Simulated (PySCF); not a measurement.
Structure from 2D NMR

Compound of formula C$_{3}$H$_{5}$NO. Correlations simulated from computed shifts and the bond graph:

HSQC (one-bond C–H):
```csv
δH,δC
4.32,62.1
1.45,26.3
```

COSY cross peaks (H two or three bonds apart, from the bond graph; peaks can be absent where the dihedral angle is near 90°):
```csv
δH,δH
4.32,1.45
```

HMBC (two and three bonds, from the bond graph):
```csv
δH,δC
4.32,"126.6, 26.3"
1.45,"126.6, 62.1"
```

Carbons without hydrogens: δ 126.6.

[PySCF 2.14: B97-2/pcSseg-2 with gauge-including orbitals; geometry from PBE0-D3(BJ)/def2-TZVP; gas phase; one computed conformer; non-relativistic; equivalent nuclei averaged]

δ = σ(ref) − σ, references computed at the same level: 1H (σref 31.64) and 13C (σref 185.38) vs TMS.

Exchangeable hydrogens are left out of these lists.

Q: Work out the connectivity.

A: Lactonitrile (C[C@H](O)C#N).

Atom-mapped SMILES (the numbers label the heavy atoms): `[CH3:1][C@H:2]([OH:3])[C:4]#[N:5]` (H(Xn): hydrogen on atom n).

δC 126.6 is C4, a nitrile carbon. δC 62.1 is C2, an sp3 CH bonded to O, α to a nitrile (δH 4.32). δC 26.3 is C1, a methyl carbon (δH 1.45). HMBC from δH 4.32 reaches the proton-free carbon C4. HMBC from δH 1.45 reaches the proton-free carbon C4. COSY links 4.32–1.45.

OH and NH positions are those of a molecule without intermolecular hydrogen bonds; in solution they move with solvent, concentration and temperature, and exchange usually removes their couplings. Shifts are as computed. Against solution values, carbons near 30 ppm lie about +3 ppm off and those near 130 ppm about +7 ppm. Of 1211 compounds with measured shifts, 218 miss one by over three times the rms of a fit or turn the order of signals round; such compounds aren't used in these exercises.

The B97-2/pcSseg-2 NMR shielding run behind this (10 atoms in its input) took 36 s (wall time) on one thread of Arm Neoverse N1, with a peak memory of 0.88 GiB. The host was shared with other jobs.
